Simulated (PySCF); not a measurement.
PySCF input for NaCl, SMILES [Cl][Na], HF/def2-TZVPD. Geometry optimised at B3LYP-D3(BJ)/def2-TZVPD.

```python
import numpy as np
from pyscf import gto, scf, dft, lo
from pyscf.data import radii
from pyscf.prop.polarizability import rks as pol

mol = gto.M(
    atom='''
    Na    0.00000000    0.00000000   -1.43807721
    Cl    0.00000000    0.00000000    0.93052055
    ''',
    basis='def2-TZVPD',
    charge=0,
    spin=0,
    symmetry=True,
    symmetry_subgroup='C2v',
    max_memory=1600,
    verbose=4,
)
mf = scf.RHF(mol).density_fit(auxbasis='def2-universal-jkfit')
mf.conv_tol = 1e-10
mf.max_cycle = 100
mf.kernel()
mf.analyze()

dm = mf.make_rdm1()
dma, dmb = (dm[0], dm[1]) if dm.ndim == 3 else (dm / 2, dm / 2)
S, Zs, sl = mol.intor('int1e_ovlp'), mol.atom_charges(), mol.aoslice_by_atom()[:, 2:]
def atom_sum(d, blocks=sl):
    return np.array([d[p0:p1].sum() for p0, p1 in blocks])
pop = {'Mulliken': (atom_sum(np.diag(dma @ S)), atom_sum(np.diag(dmb @ S)))}
for name, c in (('lowdin', lo.orth_ao(mol, 'lowdin', pre_orth_ao=None)), ('meta_lowdin', lo.orth_ao(mol, 'meta_lowdin'))):
    c = S @ c
    pop[name] = (atom_sum(np.diag(c.T @ dma @ c)), atom_sum(np.diag(c.T @ dmb @ c)))
orbo = mf.mo_coeff[:, mf.mo_occ > 0]
c = S @ lo.vec_lowdin(lo.iao.iao(mol, orbo), S)
ref = lo.iao.reference_mol(mol).aoslice_by_atom()[:, 2:]
pop['IAO'] = (atom_sum(np.diag(c.T @ dma @ c), ref), atom_sum(np.diag(c.T @ dmb @ c), ref))
for name, (a, b) in pop.items():
    print(name, 'charges', (Zs - a - b).round(4), 'spin', (a - b).round(4))
PS, RS = (dma + dmb) @ S, (dma - dmb) @ S
mayer = np.array([[(PS[a:b, c:d] * PS[c:d, a:b].T + RS[a:b, c:d] * RS[c:d, a:b].T).sum() for c, d in sl] for a, b in sl])
c = S @ lo.orth_ao(mol, 'lowdin', pre_orth_ao=None)
wa, wb = c.T @ dma @ c, c.T @ dmb @ c
wiberg = np.array([[2 * (wa[a:b, e:f]**2 + wb[a:b, e:f]**2).sum() for e, f in sl] for a, b in sl])
for i in range(mol.natm):
    for j in range(i):
        if max(mayer[i, j], wiberg[i, j]) > 0.1:
            print(f'bond order {mol.atom_symbol(j)}{j + 1}-{mol.atom_symbol(i)}{i + 1}: Mayer {mayer[i, j]:.3f}, Wiberg (Lowdin) {wiberg[i, j]:.3f}')
# multipoles about the centre of nuclear charge
Zn = np.array([gto.charge(mol.atom_pure_symbol(i)) for i in range(mol.natm)])
O = Zn @ mol.atom_coords() / Zn.sum()
R = mol.atom_coords() - O
with mol.with_common_orig(O):
    r, rr = mol.intor('int1e_r'), mol.intor('int1e_rr').reshape(3, 3, mol.nao, mol.nao)
dip = (Zs @ R - np.einsum('xij,ij->x', r, dma + dmb)) * 2.541746473
q2 = np.einsum('a,ax,ay->xy', Zs, R, R) - np.einsum('xyij,ij->xy', rr, dma + dmb)
quad = (1.5 * q2 - 0.5 * np.trace(q2) * np.eye(3)) * 1.3450342
print('dipole / D', dip.round(4), 'traceless quadrupole (Buckingham) / D A', quad.round(4))
# charges fitted to the electrostatic potential on shells of 1.4 to 2.0 van der Waals radii
rv = radii.VDW[Zn]
leb = dft.LebedevGrid.MakeAngularGrid(50)[:, :3]
pts = np.vstack([p for s in (1.4, 1.6, 1.8, 2.0) for i in range(mol.natm) for p in [mol.atom_coord(i) + s * rv[i] * leb]
                 for p in [p[(np.linalg.norm(p[:, None] - mol.atom_coords(), axis=2) >= s * rv - 1e-6).all(1)]]])
A = 1 / np.linalg.norm(pts[:, None] - mol.atom_coords(), axis=2)
V = A @ Zs - np.hstack([np.einsum('gij,ij->g', mol.intor('int1e_grids', grids=p), dma + dmb) for p in np.array_split(pts, 40)])
n = mol.natm
esp = np.linalg.solve(np.block([[A.T @ A, np.ones((n, 1))], [np.ones((1, n)), np.zeros((1, 1))]]), np.r_[A.T @ V, mol.charge])[:n]
print('ESP charges', esp.round(4))
p = pol.Polarizability(mf)
p.max_cycle_cphf = 60
try:
    alpha = p.polarizability()
except RuntimeError as err:
    print('polarisability failed:', err)
```

Output:

```
PySCF version 2.14.0

[INPUT] verbose = 4
[INPUT] num. atoms = 2
[INPUT] num. electrons = 28
[INPUT] charge = 0
[INPUT] spin (= nelec alpha-beta = 2S) = 0
[INPUT] symmetry True subgroup C2v
[INPUT] Mole.unit = angstrom
[INPUT] Symbol           X                Y                Z      unit          X                Y                Z       unit  Magmom
[INPUT]  1 Na     0.000000000000   0.000000000000  -1.438077210000 AA    0.000000000000   0.000000000000  -2.717572072879 Bohr   0.0
[INPUT]  2 Cl     0.000000000000   0.000000000000   0.930520550000 AA    0.000000000000   0.000000000000   1.758428992780 Bohr   0.0

nuclear repulsion = 41.7783636011038
point group symmetry = Coov, use subgroup C2v
symmetry origin: [0.00000000e+00 0.00000000e+00 2.69960866e-09]
symmetry axis x: [1. 0. 0.]
symmetry axis y: [0. 1. 0.]
symmetry axis z: [0. 0. 1.]
num. orbitals of irrep A1 = 36
num. orbitals of irrep A2 = 7
num. orbitals of irrep B1 = 19
num. orbitals of irrep B2 = 19
number of shells = 29
number of NR pGTOs = 128
number of NR cGTOs = 81
basis = def2-TZVPD
ecp = {}


[settings echo left out]
init E= -621.198737618261
HOMO (B2) = -0.456764504671213  LUMO (A1) = -0.0507144357731804  gap/eV = 11.04919
cycle= 1 E= -621.411301847381  delta_E= -0.213  |g|= 0.293  |ddm|= 0.819
HOMO (B1) = -0.287208114998997  LUMO (A1) = -0.0234759653332368  gap/eV = 7.17652
cycle= 2 E= -621.437249018968  delta_E= -0.0259  |g|= 0.144  |ddm|= 0.462
HOMO (B1) = -0.34813185402524  LUMO (A1) = -0.0198200694056254  gap/eV = 8.93382
cycle= 3 E= -621.440853763507  delta_E= -0.0036  |g|= 0.0121  |ddm|= 0.119
HOMO (B1) = -0.353603066384808  LUMO (A1) = -0.0187352867918555  gap/eV = 9.11222
cycle= 4 E= -621.44089913456  delta_E= -4.54e-05  |g|= 0.00262  |ddm|= 0.0163
HOMO (B2) = -0.353772670693239  LUMO (A1) = -0.0184766362830793  gap/eV = 9.12387
cycle= 5 E= -621.440904187515  delta_E= -5.05e-06  |g|= 0.000529  |ddm|= 0.00528
HOMO (B2) = -0.353668987003392  LUMO (A1) = -0.0184623125006844  gap/eV = 9.12144
cycle= 6 E= -621.440904528608  delta_E= -3.41e-07  |g|= 0.000136  |ddm|= 0.00176
HOMO (B2) = -0.353641312583663  LUMO (A1) = -0.018468266885673  gap/eV = 9.12052
cycle= 7 E= -621.440904551515  delta_E= -2.29e-08  |g|= 3.76e-05  |ddm|= 0.000501
HOMO (B2) = -0.353638875095879  LUMO (A1) = -0.0184694662280691  gap/eV = 9.12042
cycle= 8 E= -621.440904552622  delta_E= -1.11e-09  |g|= 8.45e-06  |ddm|= 0.0001
HOMO (B1) = -0.353638783942891  LUMO (A1) = -0.0184700161902285  gap/eV = 9.12041
cycle= 9 E= -621.440904552685  delta_E= -6.37e-11  |g|= 1.65e-06  |ddm|= 2.14e-05
HOMO (B2) = -0.353638701715697  LUMO (A1) = -0.0184700374180444  gap/eV = 9.12040
Extra cycle  E= -621.440904552685  delta_E= -2.27e-13  |g|= 6.94e-07  |ddm|= 2.65e-06
converged SCF energy = -621.440904552685
**** SCF Summaries ****
Total Energy =                        -621.440904552685424
Nuclear Repulsion Energy =              41.778363601103798
One-electron Energy =                 -948.822423362123914
Two-electron Energy =                  285.603155208334670
Two-electron Coulomb Energy =          327.294850750541912
DFT Exchange-Correlation Energy =      -41.691695542207242
HOMO-LUMO gap [eV] =                     9.120403906011223
Wave-function symmetry = A1
occupancy for each irrep:     A1   A2   B1   B2
                               8    0    3    3
**** MO energy ****
MO #1 (A1 #1), energy= -104.702173073358 occ= 2
MO #2 (A1 #2), energy= -40.5018086455237 occ= 2
MO #3 (A1 #3), energy= -10.4303490860356 occ= 2
MO #4 (A1 #4), energy= -7.89682305423899 occ= 2
MO #5 (B1 #1), energy= -7.89658132299795 occ= 2
MO #6 (B2 #1), energy= -7.89658132299794 occ= 2
MO #7 (A1 #5), energy= -2.82357902226549 occ= 2
MO #8 (A1 #6), energy= -1.54637337996475 occ= 2
MO #9 (B1 #2), energy= -1.54637251977063 occ= 2
MO #10 (B2 #2), energy= -1.54637251977063 occ= 2
MO #11 (A1 #7), energy= -0.942785871758009 occ= 2
MO #12 (A1 #8), energy= -0.370977910364513 occ= 2
MO #13 (B1 #3), energy= -0.353638701715697 occ= 2
MO #14 (B2 #3), energy= -0.353638701715697 occ= 2
MO #15 (A1 #9), energy= -0.0184700374180444 occ= 0
MO #16 (B1 #4), energy= 0.0165943000149777 occ= 0
MO #17 (B2 #4), energy= 0.016594300014976 occ= 0
MO #18 (A1 #10), energy= 0.0266016980637218 occ= 0
MO #19 (B1 #5), energy= 0.0680245322204502 occ= 0
MO #20 (B2 #5), energy= 0.0680245322204502 occ= 0
MO #21 (A1 #11), energy= 0.0722853166536801 occ= 0
MO #22 (A1 #12), energy= 0.114905929690731 occ= 0
MO #23 (A1 #13), energy= 0.131149889331646 occ= 0
MO #24 (B1 #6), energy= 0.14884901413436 occ= 0
MO #25 (B2 #6), energy= 0.148849014134351 occ= 0
MO #26 (B1 #7), energy= 0.243799266818019 occ= 0
MO #27 (B2 #7), energy= 0.243799266818019 occ= 0
MO #28 (A1 #14), energy= 0.25709860807372 occ= 0
MO #29 (A2 #1), energy= 0.257098608073711 occ= 0
MO #30 (A1 #15), energy= 0.261635129416666 occ= 0
MO #31 (B1 #8), energy= 0.314252115175544 occ= 0
MO #32 (B2 #8), energy= 0.314252115175542 occ= 0
MO #33 (A1 #16), energy= 0.316695265442817 occ= 0
MO #34 (A1 #17), energy= 0.371589665700645 occ= 0
MO #35 (A2 #2), energy= 0.37158966570067 occ= 0
MO #36 (A1 #18), energy= 0.392965221208803 occ= 0
MO #37 (B1 #9), energy= 0.469219979045478 occ= 0
MO #38 (B2 #9), energy= 0.469219979045471 occ= 0
MO #39 (A1 #19), energy= 0.492972207410851 occ= 0
MO #40 (B1 #10), energy= 0.741511576365829 occ= 0
MO #41 (B2 #10), energy= 0.741511576365834 occ= 0
MO #42 (A1 #20), energy= 0.841693473639783 occ= 0
MO #43 (B1 #11), energy= 0.900594407856897 occ= 0
MO #44 (B2 #11), energy= 0.900594407856895 occ= 0
MO #45 (A1 #21), energy= 0.902272265418325 occ= 0
MO #46 (A2 #3), energy= 0.902272265418296 occ= 0
MO #47 (A1 #22), energy= 0.926502411575904 occ= 0
MO #48 (A1 #23), energy= 1.20119558229225 occ= 0
MO #49 (A2 #4), energy= 1.20119558229223 occ= 0
MO #50 (A1 #24), energy= 1.20629136343829 occ= 0
MO #51 (B1 #12), energy= 1.23372075087906 occ= 0
MO #52 (B2 #12), energy= 1.23372075087906 occ= 0
MO #53 (A1 #25), energy= 1.33819324560081 occ= 0
MO #54 (B1 #13), energy= 1.46571022526107 occ= 0
MO #55 (B2 #13), energy= 1.46571022526107 occ= 0
MO #56 (A1 #26), energy= 1.54197279279646 occ= 0
MO #57 (A1 #27), energy= 2.36645805689816 occ= 0
MO #58 (A2 #5), energy= 2.36645805689816 occ= 0
MO #59 (B1 #14), energy= 2.39599570909734 occ= 0
MO #60 (B2 #14), energy= 2.39599570909734 occ= 0
MO #61 (A1 #28), energy= 2.45536129360985 occ= 0
MO #62 (A1 #29), energy= 2.52115052525849 occ= 0
MO #63 (A2 #6), energy= 2.52115052525849 occ= 0
MO #64 (B1 #15), energy= 2.52431696423789 occ= 0
MO #65 (B2 #15), energy= 2.52431696423789 occ= 0
MO #66 (B1 #16), energy= 2.5473238473823 occ= 0
MO #67 (B2 #16), energy= 2.54732384738229 occ= 0
MO #68 (A1 #30), energy= 2.65752149407116 occ= 0
MO #69 (B1 #17), energy= 2.76000328535943 occ= 0
MO #70 (B2 #17), energy= 2.76000328535944 occ= 0
MO #71 (A1 #31), energy= 2.93738414838064 occ= 0
MO #72 (A1 #32), energy= 4.054736393346 occ= 0
MO #73 (A1 #33), energy= 6.15114709858322 occ= 0
MO #74 (A2 #7), energy= 6.1511470985832 occ= 0
MO #75 (B1 #18), energy= 6.17329780290321 occ= 0
MO #76 (B2 #18), energy= 6.17329780290322 occ= 0
MO #77 (A1 #34), energy= 6.24184243367202 occ= 0
MO #78 (B1 #19), energy= 11.6655163498368 occ= 0
MO #79 (B2 #19), energy= 11.6655163498369 occ= 0
MO #80 (A1 #35), energy= 11.8113173877173 occ= 0
MO #81 (A1 #36), energy= 25.7142547523067 occ= 0
 ** Mulliken pop on meta-lowdin orthogonal AOs  **
 ** Mulliken pop  **
pop of  0 Na 1s           2.00000
pop of  0 Na 2s           1.99982
pop of  0 Na 3s           0.11265
pop of  0 Na 4s           0.00060
pop of  0 Na 5s           0.00123
pop of  0 Na 2px          1.99990
pop of  0 Na 2py          1.99990
pop of  0 Na 2pz          1.99976
pop of  0 Na 3px          0.00275
pop of  0 Na 3py          0.00275
pop of  0 Na 3pz          0.00153
pop of  0 Na 4px          0.00016
pop of  0 Na 4py          0.00016
pop of  0 Na 4pz          0.00075
pop of  0 Na 5px          0.00099
pop of  0 Na 5py          0.00099
pop of  0 Na 5pz          0.00072
pop of  0 Na 6px          0.00001
pop of  0 Na 6py          0.00001
pop of  0 Na 6pz          0.00008
pop of  0 Na 3dxy         0.00000
pop of  0 Na 3dyz         0.00228
pop of  0 Na 3dz^2        0.00013
pop of  0 Na 3dxz         0.00228
pop of  0 Na 3dx2-y2      0.00000
pop of  0 Na 4dxy         0.00000
pop of  0 Na 4dyz         0.00024
pop of  0 Na 4dz^2        0.00045
pop of  0 Na 4dxz         0.00024
pop of  0 Na 4dx2-y2      0.00000
pop of  0 Na 5dxy         0.00000
pop of  0 Na 5dyz         0.00003
pop of  0 Na 5dz^2        0.00060
pop of  0 Na 5dxz         0.00003
pop of  0 Na 5dx2-y2      0.00000
pop of  1 Cl 1s           2.00000
pop of  1 Cl 2s           1.99995
pop of  1 Cl 3s           1.94637
pop of  1 Cl 4s           0.00175
pop of  1 Cl 5s           0.00018
pop of  1 Cl 6s           0.00011
pop of  1 Cl 2px          1.99999
pop of  1 Cl 2py          1.99999
pop of  1 Cl 2pz          1.99999
pop of  1 Cl 3px          1.98288
pop of  1 Cl 3py          1.98288
pop of  1 Cl 3pz          1.92434
pop of  1 Cl 4px          0.00799
pop of  1 Cl 4py          0.00799
pop of  1 Cl 4pz          0.00400
pop of  1 Cl 5px          0.00001
pop of  1 Cl 5py          0.00001
pop of  1 Cl 5pz          0.00076
pop of  1 Cl 6px          0.00003
pop of  1 Cl 6py          0.00003
pop of  1 Cl 6pz          0.00038
pop of  1 Cl 7px          0.00002
pop of  1 Cl 7py          0.00002
pop of  1 Cl 7pz          0.00019
pop of  1 Cl 3dxy         0.00000
pop of  1 Cl 3dyz         0.00169
pop of  1 Cl 3dz^2        0.00296
pop of  1 Cl 3dxz         0.00169
pop of  1 Cl 3dx2-y2      0.00000
pop of  1 Cl 4dxy         0.00000
pop of  1 Cl 4dyz         0.00075
pop of  1 Cl 4dz^2        0.00062
pop of  1 Cl 4dxz         0.00075
pop of  1 Cl 4dx2-y2      0.00000
pop of  1 Cl 5dxy         0.00000
pop of  1 Cl 5dyz         0.00025
pop of  1 Cl 5dz^2        0.00002
pop of  1 Cl 5dxz         0.00025
pop of  1 Cl 5dx2-y2      0.00000
pop of  1 Cl 4f-3         0.00000
pop of  1 Cl 4f-2         0.00000
pop of  1 Cl 4f-1         0.00004
pop of  1 Cl 4f+0         0.00005
pop of  1 Cl 4f+1         0.00004
pop of  1 Cl 4f+2         0.00000
pop of  1 Cl 4f+3         0.00000
 [note: PySCF takes these on meta-Lowdin orbitals]
 ** Mulliken atomic charges  **
charge of    0Na =      0.86896
charge of    1Cl =     -0.86896
Dipole moment(X, Y, Z, Debye):  0.00000,  0.00000, -9.28030
Mulliken charges [ 0.895 -0.895] spin [0. 0.]
lowdin charges [ 0.4755 -0.4755] spin [0. 0.]
meta_lowdin charges [ 0.869 -0.869] spin [0. 0.]
IAO charges [ 0.8798 -0.8798] spin [0. 0.]
bond order Na1-Cl2: Mayer 0.203, Wiberg (Lowdin) 1.156
dipole / D [ 0.      0.     -9.2803] traceless quadrupole (Buckingham) / D A [[-4.2642  0.      0.    ]
 [ 0.     -4.2642  0.    ]
 [ 0.      0.      8.5285]]
ESP charges [ 0.7971 -0.7971]
Isotropic polarizability 26.6166185478
Polarizability anisotropy 2.74874749008
```

The run converged.
